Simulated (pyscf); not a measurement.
One four-centre exchange on the singlet surface with elements of a group swapped. ωB97M-D3(BJ)/def2-TZVP, kcal/mol, from the separated reactants. PySCF, gas phase, ωB97X-D3(BJ)/def2-SVP geometries.

```tsv
step	barrier	reaction energy	imaginary mode (i cm⁻¹)
HO–Zr(OH)(Cl)–Cl + NH₃ → H₂O + H₂N–Zr(OH)(Cl)–Cl	9.3	+16.3	740
HO–Ti(OH)(F)–F + NH₃ → H₂O + H₂N–Ti(OH)(F)–F	___	___	965
```

Question: Fill in the missing entries.

Answer: 
- HO–Ti(OH)(F)–F + NH₃ → H₂O + H₂N–Ti(OH)(F)–F, barrier: 15.3
- HO–Ti(OH)(F)–F + NH₃ → H₂O + H₂N–Ti(OH)(F)–F, reaction energy: +13.8

Row 1: On the reactant side the descent ends in an adduct with a N–Zr contact, 22.8 kcal/mol under the separated species and 29.5 kcal/mol under the saddle at ωB97X-D3(BJ)/def2-TZVP. On the product side the descent ends in an adduct with a O–Zr contact, 14.7 kcal/mol under the separated species and 5.7 kcal/mol under the saddle at ωB97X-D3(BJ)/def2-TZVP. Row 2: On the reactant side the descent ends in an adduct with a N–Ti contact (not fully relaxed), 19.7 kcal/mol under the separated species and 33.4 kcal/mol under the saddle at ωB97X-D3(BJ)/def2-TZVP. On the product side the descent ends in an adduct with a O–Ti contact (not fully relaxed), 13.4 kcal/mol under the separated species and 13.6 kcal/mol under the saddle at ωB97X-D3(BJ)/def2-TZVP. Each row is the saddle that its search found. Elements past Kr carry the def2 core potentials, without spin-orbit coupling.
